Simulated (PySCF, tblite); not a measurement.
# C₄H₈O: deprotonation, part 2 of 3

tblite 0.8.0 and PySCF 2.14.0. Atoms count from 0. Earlier steps stand in the parts before.

### 11 Single point (C4H7O−, [O-]CC1CC1, multiplicity 1): wB97X-D3(BJ)/ma-def2-TZVP

Geometry: PBE0-D3(BJ)/ma-def2-SVP.

What the job is given:

```
{"job": {"kind": "sp", "xc": "wB97X", "basis": "ma-def2-TZVP", "d3": "d3bj", "grid": 2}, "charge": -1, "multiplicity": 1}
O      2.098477    -0.705314    -0.723659
C      1.347957     0.241069    -0.200502
C     -0.161112     0.152226    -0.521748
C     -1.051349    -0.702155     0.320110
C     -1.177516     0.800034     0.372538
H      1.360243     0.309797     0.948923
H      1.623732     1.312207    -0.507391
H     -0.373780     0.155866    -1.599315
H     -0.575633    -1.205448     1.170460
H     -1.859343    -1.276856    -0.148201
H     -0.793366     1.311484     1.264417
H     -2.069787     1.267824    -0.060957
```

What it wrote:

```text
coarse grid: 9776 points
cycle   1  E = -231.8093296862  dE =  8.483e-01  |g| = 9.570e-01  |ddm| = 2.461e+00
cycle   2  E = -228.5752566147  dE =  3.234e+00  |g| = 2.975e+00  |ddm| = 4.757e+03
cycle   3  E = -231.9778854044  dE = -3.403e+00  |g| = 3.107e-01  |ddm| = 4.755e+03
cycle   4  E = -232.0057838971  dE = -2.790e-02  |g| = 1.499e-01  |ddm| = 1.978e+00
cycle   5  E = -232.0108731098  dE = -5.089e-03  |g| = 2.590e-02  |ddm| = 9.558e-01
cycle   6  E = -232.0110719716  dE = -1.989e-04  |g| = 1.031e-02  |ddm| = 6.442e-01
cycle   7  E = -232.0110990864  dE = -2.711e-05  |g| = 5.051e-03  |ddm| = 2.488e-01
cycle   8  E = -232.0111060229  dE = -6.937e-06  |g| = 1.540e-03  |ddm| = 1.141e-01
final grid: 93648 points
cycle   9  E = -232.0011557434  dE = -4.219e-05  |g| = 6.358e-03  |ddm| = 7.181e-02
cycle  10  E = -232.0011520057  dE =  3.738e-06  |g| = 8.036e-03  |ddm| = 6.727e-02
cycle  11  E = -232.0011627446  dE = -1.074e-05  |g| = 4.254e-04  |ddm| = 5.039e-02
cycle  12  E = -232.0011627974  dE = -5.277e-08  |g| = 2.031e-04  |ddm| = 4.788e-03
cycle  13  E = -232.0011628115  dE = -1.416e-08  |g| = 3.915e-05  |ddm| = 3.426e-03
cycle  14  E = -232.0011628136  dE = -2.035e-09  |g| = 1.472e-05  |ddm| = 2.417e-03
converged SCF energy = -232.0011628136
```

It took 14 s on 1 thread of Arm Neoverse V1, shared host; peak memory 0.7 GiB.

### 12 Single point (C₄H₈O): wB97X-D3(BJ)/ma-def2-TZVP in acetone

Geometry: PBE0-D3(BJ)/ma-def2-SVP.

What the job is given:

```
{"job": {"kind": "sp", "xc": "wB97X", "basis": "ma-def2-TZVP", "d3": "d3bj", "grid": 2, "solvent": "acetone"}, "charge": 0, "multiplicity": 1}
O      2.047820    -0.844436    -0.656918
C      1.309963     0.236922    -0.141611
C     -0.147416     0.175915    -0.505192
C     -1.085259    -0.660786     0.323037
C     -1.173365     0.836306     0.363842
H      1.603409    -1.660217    -0.402937
H      1.406797     0.300727     0.961847
H      1.771714     1.146748    -0.556908
H     -0.337375     0.189425    -1.584531
H     -0.680003    -1.166621     1.206123
H     -1.875017    -1.218333    -0.187568
H     -0.829043     1.343210     1.270682
H     -2.023662     1.322573    -0.121473
```

What it wrote:

```text
final grid: 99016 points
cycle   1  E = -232.6271787691  dE = -7.098e-04  |g| = 1.831e-02  |ddm| = 3.887e-01
cycle   2  E = -232.6272375815  dE = -5.881e-05  |g| = 1.672e-02  |ddm| = 8.664e-02
cycle   3  E = -232.6272835203  dE = -4.594e-05  |g| = 2.702e-03  |ddm| = 2.200e-02
cycle   4  E = -232.6272878450  dE = -4.325e-06  |g| = 8.168e-04  |ddm| = 2.134e-02
cycle   5  E = -232.6272882286  dE = -3.837e-07  |g| = 2.319e-04  |ddm| = 5.357e-03
cycle   6  E = -232.6272882481  dE = -1.943e-08  |g| = 6.190e-05  |ddm| = 5.506e-04
cycle   7  E = -232.6272882504  dE = -2.300e-09  |g| = 1.142e-05  |ddm| = 4.702e-04
converged SCF energy = -232.6272882504
```

It took 9.9 s on 1 thread of Arm Neoverse V1, shared host; peak memory 0.81 GiB.

### 13 Single point (C4H7O−, [O-]CC1CC1, multiplicity 1): wB97X-D3(BJ)/ma-def2-TZVP in acetone

Geometry: PBE0-D3(BJ)/ma-def2-SVP.

What the job is given:

```
{"job": {"kind": "sp", "xc": "wB97X", "basis": "ma-def2-TZVP", "d3": "d3bj", "grid": 2, "solvent": "acetone"}, "charge": -1, "multiplicity": 1}
O      2.098477    -0.705314    -0.723659
C      1.347957     0.241069    -0.200502
C     -0.161112     0.152226    -0.521748
C     -1.051349    -0.702155     0.320110
C     -1.177516     0.800034     0.372538
H      1.360243     0.309797     0.948923
H      1.623732     1.312207    -0.507391
H     -0.373780     0.155866    -1.599315
H     -0.575633    -1.205448     1.170460
H     -1.859343    -1.276856    -0.148201
H     -0.793366     1.311484     1.264417
H     -2.069787     1.267824    -0.060957
```

What it wrote:

```text
final grid: 93648 points
cycle   1  E = -232.1055263821  dE = -5.203e-03  |g| = 5.654e-02  |ddm| = 3.679e+00
cycle   2  E = -232.1059462502  dE = -4.199e-04  |g| = 6.140e-02  |ddm| = 7.009e-01
cycle   3  E = -232.1066129597  dE = -6.667e-04  |g| = 8.401e-03  |ddm| = 1.504e-01
cycle   4  E = -232.1066660636  dE = -5.310e-05  |g| = 5.173e-03  |ddm| = 1.880e-01
cycle   5  E = -232.1066767676  dE = -1.070e-05  |g| = 7.639e-04  |ddm| = 6.141e-02
cycle   6  E = -232.1066774611  dE = -6.934e-07  |g| = 2.789e-04  |ddm| = 9.824e-03
cycle   7  E = -232.1066775487  dE = -8.760e-08  |g| = 1.118e-04  |ddm| = 3.457e-03
cycle   8  E = -232.1066775571  dE = -8.407e-09  |g| = 2.953e-05  |ddm| = 9.486e-04
converged SCF energy = -232.1066775571
```

It took 9.8 s on 1 thread of Arm Neoverse V1, shared host; peak memory 0.8 GiB.

### 14 Geometry optimisation with GFN2-xTB

This step treats C₄H₇O−, `OC[C-]1CC1`.

What the job is given:

```
{"job": {"kind": "relax", "xc": "GFN2-xTB", "basis": "xTB"}, "charge": -1, "multiplicity": 1}
O      2.064100    -0.850600    -0.662200
C      1.299200     0.245600    -0.164600
C     -0.130000     0.168300    -0.502000
C     -1.087800    -0.646200     0.302400
C     -1.176600     0.832500     0.375200
H      1.592400    -1.661900    -0.411700
H      1.407200     0.306600     0.950800
H      1.783200     1.155800    -0.551900
H     -0.671000    -1.173500     1.204900
H     -1.884400    -1.221000    -0.182300
H     -0.836000     1.339200     1.263800
H     -2.032100     1.315900    -0.121600
```

What it wrote:

```text
step      E/eV     max force
  0    -442.39170    3.122
  1    -442.57135    1.644
  2    -442.65772    0.523
  3    -442.67458    0.324
  4    -442.68585    0.270
  5    -442.69198    0.189
  6    -442.69714    0.195
  7    -442.70178    0.159
  8    -442.70642    0.194
  9    -442.71070    0.171
 10    -442.71432    0.165
 11    -442.71769    0.196
 12    -442.72180    0.175
 13    -442.72647    0.175
 14    -442.73051    0.165
 15    -442.73322    0.132
 16    -442.73515    0.123
 17    -442.73706    0.128
 18    -442.73863    0.098
 19    -442.73928    0.211
 20    -442.74015    0.115
 21    -442.74081    0.094
 22    -442.74227    0.100
 23    -442.74316    0.112
 24    -442.74425    0.119
 25    -442.74522    0.097
 26    -442.74651    0.099
 27    -442.74780    0.081
 28    -442.74842    0.106
 29    -442.74861    0.238
 30    -442.74927    0.077
 31    -442.74962    0.052
 32    -442.75034    0.073
 33    -442.75082    0.077
 34    -442.75128    0.053
 35    -442.75159    0.057
 36    -442.75188    0.052
 37    -442.75216    0.044
 38    -442.75246    0.057
 39    -442.75275    0.048
 40    -442.75301    0.041
 41    -442.75325    0.043
 42    -442.75350    0.039
 43    -442.75379    0.060
 44    -442.75411    0.053
 45    -442.75448    0.072
 46    -442.75491    0.083
 47    -442.75565    0.094
 48    -442.75715    0.105
 49    -442.75963    0.156
 50    -442.76176    0.155
 51    -442.76395    0.210
 52    -442.76461    0.174
 53    -442.76719    0.155
 54    -442.76819    0.159
 55    -442.76932    0.132
 56    -442.77034    0.092
 57    -442.77165    0.077
 58    -442.77285    0.072
 59    -442.77347    0.127
 60    -442.77405    0.068
 61    -442.77448    0.050
 62    -442.77504    0.087
 63    -442.77530    0.100
 64    -442.77574    0.082
 65    -442.77605    0.039
 66    -442.77620    0.018
 67    -442.77625    0.019
 68    -442.77628    0.014
 69    -442.77631    0.015
 70    -442.77633    0.014
 71    -442.77636    0.014
 72    -442.77639    0.016
 73    -442.77643    0.013
 74    -442.77648    0.019
 75    -442.77653    0.022
 76    -442.77656    0.018
 77    -442.77657    0.014
 78    -442.77658    0.010
 79    -442.77660    0.008
```

The steps of the relaxation: (not every step is listed)

```tsv
step	energy from step 0 (eV)	largest force (eV/Å)
0	0.0000	3.1220
1	-0.1796	1.6441
2	-0.2660	0.5232
3	-0.2829	0.3237
4	-0.2942	0.2701
5	-0.3003	0.1890
6	-0.3054	0.1954
7	-0.3101	0.1587
8	-0.3147	0.1938
14	-0.3388	0.1647
20	-0.3485	0.1149
26	-0.3548	0.0988
32	-0.3586	0.0730
38	-0.3608	0.0572
44	-0.3624	0.0530
50	-0.3701	0.1554
56	-0.3786	0.0924
62	-0.3833	0.0873
68	-0.3846	0.0143
74	-0.3848	0.0187
75	-0.3848	0.0219
76	-0.3849	0.0181
77	-0.3849	0.0136
78	-0.3849	0.0100
79	-0.3849	0.0083
```

Distances of close pairs at the start and the end, largest changes first:

```tsv
bond	before (Å)	after (Å)	change (Å)
C1–C2	1.471	1.517	+0.046
C3–H8	1.125	1.100	-0.025
C2–C3	1.493	1.515	+0.022
C4–H10	1.078	1.100	+0.021
C3–C4	1.483	1.504	+0.020
O0–C1	1.426	1.444	+0.018
C4–H11	1.101	1.093	-0.009
C2–C4	1.519	1.512	-0.007
```

The end geometry stands in the next job.

### 15 Vibrational analysis with GFN2-xTB

What the job is given:

```
{"job": {"kind": "ir", "xc": "GFN2-xTB", "basis": "xTB"}, "charge": -1, "multiplicity": 1}
O      2.161262    -0.840249    -0.608850
C      1.289733     0.126108     0.016848
C     -0.118271    -0.053603    -0.517407
C     -1.070237    -0.647644     0.500458
C     -1.126706     0.822544     0.190277
H      1.578341    -1.237093    -1.272466
H      1.434274    -0.003363     1.115520
H      1.681426     1.128963    -0.244024
H     -0.765337    -0.914462     1.523220
H     -1.896527    -1.273240     0.153557
H     -0.849731     1.503994     1.007577
H     -1.989893     1.198684    -0.363840
```

What it wrote:

```text
mode    cm-1     km/mol
  1      69.6      4.19
  2     240.7      9.35
  3     293.7    116.28
  4     368.1      7.68
  5     440.6      9.39
  6     770.7     42.95
  7     836.7      4.93
  8     851.4      3.37
  9     871.0     12.65
 10     967.4     71.16
 11    1001.9     49.28
 12    1018.6      6.36
 13    1036.2      0.82
 14    1062.9     31.27
 15    1079.5     10.37
 16    1158.9      0.12
 17    1180.3      9.62
 18    1221.5     42.43
 19    1289.1     38.45
 20    1323.3    122.04
 21    1472.6     59.58
 22    1488.5     15.18
 23    1498.6     25.53
 24    2607.9    249.50
 25    2759.9    155.75
 26    2778.6    170.06
 27    2808.5    479.58
 28    2894.6    224.26
 29    2912.9    290.62
 30    3430.9     55.86
ZPE 249.631  H(298)-E 267.182  G(298)-E 174.740 kJ/mol  S 310.05 J/(mol K)
```

Which atoms move in the most intense modes:

```tsv
cm⁻¹	km/mol	atoms
294	116.3	H5 86 %
1323	122.0	H7 26 %, H6 22 %, C1 18 %, H5 16 %
2608	249.5	H6 90 %
2760	155.8	H7 85 %
2779	170.1	H8 56 %, H10 27 %
2808	479.6	H10 56 %, H8 33 %
2895	224.3	H9 49 %, H11 39 %
2913	290.6	H11 50 %, H9 42 %
```

### 16 Optimising the geometry at PBE0-D3(BJ)/ma-def2-SVP

This step treats C₄H₇O−, `OC[C-]1CC1`.

Settings changed since step 15:

```diff
@@ -1,2 +1,2 @@
-{"job": {"kind": "ir", "xc": "GFN2-xTB", "basis": "xTB"}, "charge": -1, "multiplicity": 1}
+{"job": {"xc": "PBE0", "basis": "ma-def2-SVP", "d3": "d3bj", "grid": 1, "kind": "geom"}, "charge": -1, "multiplicity": 1}
 O      2.161262    -0.840249    -0.608850
```

What it wrote:

```text
step   0  E = -231.35255936  max force = 0.021721
step   1  E = -231.35458365  max force = 0.004719
step   2  E = -231.35445496  max force = 0.009847
step   3  E = -231.35501813  max force = 0.001424
step   4  E = -231.35040578  max force = 0.024545
step   5  E = -231.35396708  max force = 0.011965
step   6  E = -231.35475605  max force = 0.006118
step   7  E = -231.35502985  max force = 0.002458
step   8  E = -231.35506658  max force = 0.000592
step   9  E = -231.35506334  max force = 0.000715
step  10  E = -231.35507272  max force = 0.000366
optimisation converged
```

Wall time 48 s (1 thread of Arm Neoverse V1, shared host).

Along the way: (the energy doesn't fall at every step)

```tsv
step	energy from step 0 (eV)	largest force component (eV/Å)
0	0.0000	1.1169
1	-0.0551	0.2427
2	-0.0516	0.5064
3	-0.0669	0.0732
4	0.0586	1.2622
5	-0.0383	0.6153
6	-0.0598	0.3146
7	-0.0672	0.1264
8	-0.0682	0.0304
9	-0.0681	0.0368
10	-0.0684	0.0188
```

Distances of close pairs at the start and the end, largest changes first:

```tsv
bond	before (Å)	after (Å)	change (Å)
C1–C2	1.517	1.487	-0.029
C2–C4	1.512	1.494	-0.018
C2–C3	1.515	1.498	-0.017
C4–H11	1.093	1.103	+0.010
O0–C1	1.444	1.434	-0.010
C4–H10	1.100	1.109	+0.010
C3–H8	1.100	1.109	+0.009
C1–H6	1.116	1.124	+0.009
```

The final coordinates are the input of the step that follows.

```tsv
at the end point	value
point group (found at 0.08 Å tolerance)	C1
rotational constants (GHz, main isotopes)	13.912, 3.157, 2.894
```

### 17 Harmonic vibrations (C4H7O−, OC[C-]1CC1, multiplicity 1): PBE0-D3(BJ)/ma-def2-SVP

What the job is given:

```
{"job": {"xc": "PBE0", "basis": "ma-def2-SVP", "d3": "d3bj", "grid": 2, "kind": "hessian"}, "charge": -1, "multiplicity": 1}
O      1.908855    -1.120850    -0.894617
C      1.259055    -0.027876    -0.231849
C     -0.216909    -0.105054    -0.399078
C     -1.032759    -0.506723     0.791415
C     -1.040138     0.924552     0.304220
H      1.178066    -1.420811    -1.461328
H      1.606776    -0.066000     0.836823
H      1.640397     0.928349    -0.652083
H     -0.537108    -0.671847     1.770177
H     -1.928150    -1.136215     0.668698
H     -0.562854     1.651485     0.992616
H     -1.940103     1.349143    -0.171505
```

What it wrote:

```text
coarse grid: 9776 points
cycle   1  E = -231.1730180585  dE =  5.879e-01  |g| = 7.201e-01  |ddm| = 3.962e+00
cycle   2  E = -230.7670836974  dE =  4.059e-01  |g| = 1.369e+00  |ddm| = 3.056e+02
cycle   3  E = -231.3028709777  dE = -5.358e-01  |g| = 2.167e-01  |ddm| = 3.040e+02
cycle   4  E = -231.3137112833  dE = -1.084e-02  |g| = 7.988e-02  |ddm| = 1.086e+00
cycle   5  E = -231.3150214517  dE = -1.310e-03  |g| = 2.218e-02  |ddm| = 1.219e+00
cycle   6  E = -231.3151351358  dE = -1.137e-04  |g| = 7.300e-03  |ddm| = 3.183e-01
cycle   7  E = -231.3151489049  dE = -1.377e-05  |g| = 1.591e-03  |ddm| = 1.500e-01
cycle   8  E = -231.3151497721  dE = -8.672e-07  |g| = 3.994e-04  |ddm| = 7.947e-02
final grid: 93648 points
cycle   9  E = -231.3550585497  dE = -2.282e-05  |g| = 9.103e-03  |ddm| = 1.013e-01
cycle  10  E = -231.3550280332  dE =  3.052e-05  |g| = 1.468e-02  |ddm| = 1.072e-01
cycle  11  E = -231.3550781293  dE = -5.010e-05  |g| = 1.200e-03  |ddm| = 5.830e-02
cycle  12  E = -231.3550784779  dE = -3.486e-07  |g| = 1.408e-04  |ddm| = 6.015e-03
cycle  13  E = -231.3550784833  dE = -5.396e-09  |g| = 6.967e-05  |ddm| = 3.683e-03
cycle  14  E = -231.3550784845  dE = -1.204e-09  |g| = 2.674e-05  |ddm| = 1.510e-03
cycle  15  E = -231.3550784847  dE = -1.994e-10  |g| = 4.243e-06  |ddm| = 6.441e-04
cycle  16  E = -231.3550784847  dE = -9.379e-12  |g| = 1.773e-06  |ddm| = 2.231e-04
converged SCF energy = -231.3550784847

mode    cm-1
  1      95.9
  2     241.0
  3     352.1
  4     451.6
  5     506.3
  6     752.6
  7     821.4
  8     882.1
  9     914.2
 10     947.4
 11    1013.8
 12    1021.5
 13    1040.5
 14    1057.9
 15    1096.4
 16    1132.2
 17    1193.6
 18    1267.0
 19    1329.7
 20    1399.5
 21    1433.8
 22    1469.8
 23    1476.0
 24    2809.1
 25    2956.0
 26    2975.3
 27    2979.8
 28    3054.5
 29    3081.2
 30    3699.6
ZPE 259.899  H(298)-E 276.757  G(298)-E 185.578 kJ/mol  S 305.82 J/(mol K)
```

Run time: 3.3 min. Hardware: 1 thread of Arm Neoverse V1, shared host; peak memory 1.8 GiB.

Zero-point energy 259.90 kJ/mol (xTB gave 249.63).

### 18 Single point (C₄H₇O−, OC[C-]1CC1, multiplicity 1): wB97X-D3(BJ)/ma-def2-TZVP

Geometry: PBE0-D3(BJ)/ma-def2-SVP.

Settings changed since step 17:

```diff
@@ -1,2 +1,2 @@
-{"job": {"xc": "PBE0", "basis": "ma-def2-SVP", "d3": "d3bj", "grid": 2, "kind": "hessian"}, "charge": -1, "multiplicity": 1}
+{"job": {"kind": "sp", "xc": "wB97X", "basis": "ma-def2-TZVP", "d3": "d3bj", "grid": 2}, "charge": -1, "multiplicity": 1}
 O      1.908855    -1.120850    -0.894617
```

What it wrote:

```text
coarse grid: 9776 points
cycle   1  E = -231.8556036358  dE =  7.919e-01  |g| = 6.979e-01  |ddm| = 2.645e+00
cycle   2  E = -231.8718310046  dE = -1.623e-02  |g| = 7.389e-01  |ddm| = 9.736e+00
cycle   3  E = -231.9730470621  dE = -1.012e-01  |g| = 4.656e-02  |ddm| = 6.365e+00
cycle   4  E = -231.9736145718  dE = -5.675e-04  |g| = 2.868e-02  |ddm| = 4.404e-01
cycle   5  E = -231.9738287610  dE = -2.142e-04  |g| = 1.077e-02  |ddm| = 1.701e-01
cycle   6  E = -231.9738762745  dE = -4.751e-05  |g| = 2.261e-03  |ddm| = 5.836e-02
cycle   7  E = -231.9738838485  dE = -7.574e-06  |g| = 1.506e-03  |ddm| = 9.757e-02
final grid: 93648 points
cycle   8  E = -231.9637318592  dE = -4.871e-05  |g| = 4.357e-03  |ddm| = 8.038e-02
cycle   9  E = -231.9637326298  dE = -7.707e-07  |g| = 4.338e-03  |ddm| = 1.516e-02
cycle  10  E = -231.9637358985  dE = -3.269e-06  |g| = 4.873e-04  |ddm| = 1.318e-02
cycle  11  E = -231.9637360067  dE = -1.082e-07  |g| = 2.411e-04  |ddm| = 8.171e-03
cycle  12  E = -231.9637360377  dE = -3.107e-08  |g| = 7.050e-05  |ddm| = 4.229e-03
cycle  13  E = -231.9637360477  dE = -9.964e-09  |g| = 2.924e-05  |ddm| = 3.614e-03
converged SCF energy = -231.9637360477
```

Wall time 10 s (1 thread of Arm Neoverse V1, shared host); peak memory 0.7 GiB.

### 19 Single point (C4H7O radical): wB97X-D3(BJ)/ma-def2-TZVP

Geometry: PBE0-D3(BJ)/ma-def2-SVP, that of another charge or spin state.

Settings changed since step 18:

```diff
@@ -1,2 +1,2 @@
-{"job": {"kind": "sp", "xc": "wB97X", "basis": "ma-def2-TZVP", "d3": "d3bj", "grid": 2}, "charge": -1, "multiplicity": 1}
+{"job": {"kind": "sp", "xc": "wB97X", "basis": "ma-def2-TZVP", "d3": "d3bj", "grid": 2}, "charge": 0, "multiplicity": 2}
 O      1.908855    -1.120850    -0.894617
```

What it wrote:

```text
final grid: 93648 points
cycle   1  E = -231.8811302116  dE = -2.780e-02  |g| = 2.724e-01  |ddm| = 1.736e+00
cycle   2  E = -231.8916248242  dE = -1.049e-02  |g| = 2.294e-01  |ddm| = 6.147e-01
cycle   3  E = -231.9171572581  dE = -2.553e-02  |g| = 2.233e-02  |ddm| = 3.185e-01
cycle   4  E = -231.9174238890  dE = -2.666e-04  |g| = 1.038e-02  |ddm| = 4.006e-02
cycle   5  E = -231.9175416404  dE = -1.178e-04  |g| = 3.104e-03  |ddm| = 2.984e-02
cycle   6  E = -231.9175606078  dE = -1.897e-05  |g| = 1.497e-03  |ddm| = 8.474e-03
cycle   7  E = -231.9175657709  dE = -5.163e-06  |g| = 6.551e-04  |ddm| = 4.400e-03
cycle   8  E = -231.9175670471  dE = -1.276e-06  |g| = 2.629e-04  |ddm| = 2.470e-03
cycle   9  E = -231.9175673342  dE = -2.871e-07  |g| = 1.197e-04  |ddm| = 1.181e-03
cycle  10  E = -231.9175673757  dE = -4.153e-08  |g| = 5.835e-05  |ddm| = 3.637e-04
cycle  11  E = -231.9175673865  dE = -1.077e-08  |g| = 2.225e-05  |ddm| = 2.184e-04
cycle  12  E = -231.9175673878  dE = -1.327e-09  |g| = 1.094e-05  |ddm| = 7.977e-05
converged SCF energy = -231.9175673878
```

Wall time 21 s (1 thread of Arm Neoverse V1, shared host); peak memory 0.81 GiB.

### 20 Single point (C₄H₇O−, OC[C-]1CC1, multiplicity 1): wB97X-D3(BJ)/ma-def2-TZVP in acetone

Geometry: PBE0-D3(BJ)/ma-def2-SVP.

Settings changed since step 19:

```diff
@@ -1,2 +1,2 @@
-{"job": {"kind": "sp", "xc": "wB97X", "basis": "ma-def2-TZVP", "d3": "d3bj", "grid": 2}, "charge": 0, "multiplicity": 2}
+{"job": {"kind": "sp", "xc": "wB97X", "basis": "ma-def2-TZVP", "d3": "d3bj", "grid": 2, "solvent": "acetone"}, "charge": -1, "multiplicity": 1}
 O      1.908855    -1.120850    -0.894617
```

What it wrote:

```text
final grid: 93648 points
cycle   1  E = -232.0520734317  dE = -2.868e-03  |g| = 3.656e-02  |ddm| = 2.421e+00
cycle   2  E = -232.0525065821  dE = -4.332e-04  |g| = 2.946e-02  |ddm| = 6.829e-01
cycle   3  E = -232.0527522804  dE = -2.457e-04  |g| = 5.800e-03  |ddm| = 1.790e-01
cycle   4  E = -232.0528029471  dE = -5.067e-05  |g| = 2.393e-03  |ddm| = 2.707e-01
cycle   5  E = -232.0528077108  dE = -4.764e-06  |g| = 1.103e-03  |ddm| = 5.781e-02
cycle   6  E = -232.0528087152  dE = -1.004e-06  |g| = 4.755e-04  |ddm| = 1.539e-02
cycle   7  E = -232.0528089689  dE = -2.537e-07  |g| = 1.553e-04  |ddm| = 5.250e-03
cycle   8  E = -232.0528089922  dE = -2.333e-08  |g| = 4.440e-05  |ddm| = 2.341e-03
cycle   9  E = -232.0528089950  dE = -2.803e-09  |g| = 1.203e-05  |ddm| = 2.009e-03
converged SCF energy = -232.0528089950
```

Run time: 11 s. Hardware: 1 thread of Arm Neoverse V1, shared host; peak memory 0.81 GiB.

[end of part 2 of 3]
